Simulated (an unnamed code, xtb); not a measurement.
# C2H3Cl2: which of two isomers lies lower

Structure a: `[CH2]C(Cl)Cl`, a doublet. Structure b: `Cl[CH]CCl`, a doublet. Both are isolated molecules in the gas phase, relaxed with B3LYP-D3(BJ)/6-311G**; the shapes shown needn't be the lowest conformers.

a (Å):

```yaml
atoms:
  - { symbol: C, position_ang: [-3.6359, 1.8369, -1.3294] }
  - { symbol: C, position_ang: [-2.7608, 2.2127, -0.2280] }
  - { symbol: Cl, position_ang: [-0.9949, 2.2246, -0.7928] }
  - { symbol: Cl, position_ang: [-2.9256, 1.0886, 1.1746] }
  - { symbol: H, position_ang: [-3.6978, 0.8027, -1.6370] }
  - { symbol: H, position_ang: [-4.0954, 2.6098, -1.9306] }
  - { symbol: H, position_ang: [-2.9277, 3.2149, 0.1493] }
```

b (Å):

```xyz
7

C    -3.8032    2.2384   -0.7241
C    -2.3953    1.9279   -0.9035
Cl   -4.3014    3.3027    0.5301
Cl   -1.8334    0.5567    0.2563
H    -4.5961    1.6487   -1.1598
H    -1.7374    2.7603   -0.6705
H    -2.1970    1.5326   -1.8967
```

Energies in hartree; the thermal terms are from B3LYP-D3(BJ)/6-311G** harmonic frequencies (ideal gas, rigid rotor, one conformer each, 298.15 K, 1 atm) and include the zero-point energy:

|  | a | b |
| --- | --- | --- |
| E, CCSD(T)/def2-SVP | −996.658403 | −996.667723 |
| E, MP2/def2-SVP | −996.595365 | −996.603131 |
| E, MP2/def2-TZVPP | −997.171687 | −997.179709 |
| zero-point energy | 0.042522 | 0.044077 |
| H(298 K) − E | 0.048709 | 0.050012 |
| G(298 K) − E | 0.012753 | 0.014155 |

Task: Correct the CCSD(T) difference for the basis set by the MP2 change, then work out ΔE, ΔE₀, ΔH and ΔG for a → b in kcal/mol (1 Eh = 627.51 kcal/mol) and the equilibrium ratio [b]/[a].

Result: 1. Differences b − a: CCSD(T) −0.009320, MP2 in the small set −0.007766, MP2 in the large set −0.008022 Eh.
2. ΔE = −0.009320 + (−0.008022 − (−0.007766)) = −0.009576 Eh = −6.01 kcal/mol.
3. ΔE₀ = ΔE + ΔZPE = −0.009576 + (+0.001555) Eh = −5.03 kcal/mol.
4. ΔH = ΔE + (+0.001303) Eh = −5.19 kcal/mol.
5. ΔG = ΔE + (+0.001402) Eh = −5.13 kcal/mol, so ΔS = (ΔH − ΔG)/T = −0.9 J/(mol K).
6. kT = 0.9442 mEh, so K = [b]/[a] = exp(−ΔG/kT) = exp(+8.66) ≈ 5.8 × 10^3.

Structure b is favoured at this temperature. An error of 1 kcal/mol in ΔG would change K by a factor of 5.4. Mirror images and further conformers aren't counted.

As drawn, both hold the same kinds of bond in the same numbers.

Other levels gave ΔE = −9.8 (GFN2-xTB); −6.9 (HF/STO-3G, GFN2-xTB geometries); −6.8 (r2SCAN-D4/def2-SVP, GFN2-xTB geometries); −6.5 (B3LYP-D3(BJ)/6-311G**); −5.7 (HF/def2-SVP); −4.9 (MP2/def2-SVP); −5.8 (CCSD(T)/def2-SVP) kcal/mol. Open shells are spin-unrestricted. The correlated steps freeze 12 core orbitals. Programs: unnamed code, xtb 6.7.1.

Wall time of the runs with 7 atoms in the input: unnamed code (12 runs), 0.16 to 57 s each. They ran on 2 threads of Intel Xeon Platinum 8375C (Ice Lake). The times give a sense of scale. The hosts were shared, and the unnamed code was a development build.
